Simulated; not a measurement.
System: SiF3, charge 0, doublet. SiF3 (SMILES F[Si](F)F, doublet).
B3LYP-D3(BJ)/def2-TZVP minimum from the program:
```
Si
F 1 1.5883
F 1 1.5883 2 107.92
F 1 1.5883 2 107.92 3 -116.39
```
Charge 0, spin multiplicity 2.

Atomisation energy term by term, kcal/mol (programs: the program). UHF or UKS for unpaired electrons; spin-orbit terms are left out. Correlated methods leave the cores frozen. Rows without X2C or -DK are non-relativistic. CBS(X,Y): correlation extrapolated as X^-3, Hartree-Fock from the larger set. A bracket is a step between two methods taken in the basis named. '+ core + X2C': CCSD(T) terms for core correlation (cc-pwCVTZ, 1s frozen past Ne) and scalar relativity (cc-pVTZ-DK).

| term | basis | kcal/mol |
|---|---|---|
| Hartree-Fock | cc-pV(Q+d)Z | 302.79 |
| CCSD correlation | CBS(cc-pV(T+d)Z,cc-pV(Q+d)Z) | 96.77 |
| (T) | CBS(cc-pV(T+d)Z,cc-pV(Q+d)Z) | 8.48 |
| CCSDT(Q) - CCSD(T) | cc-pV(D+d)Z | 0.65 |
| core correlation | cc-pwCVTZ | -0.16 |
| scalar relativity | X2C, cc-pVTZ-DK | -1.37 |
| minus zero-point energy | B3LYP-D3(BJ)/def2-TZVP, harmonic | -5.24 |
| sum: D0 |  | 401.9 |
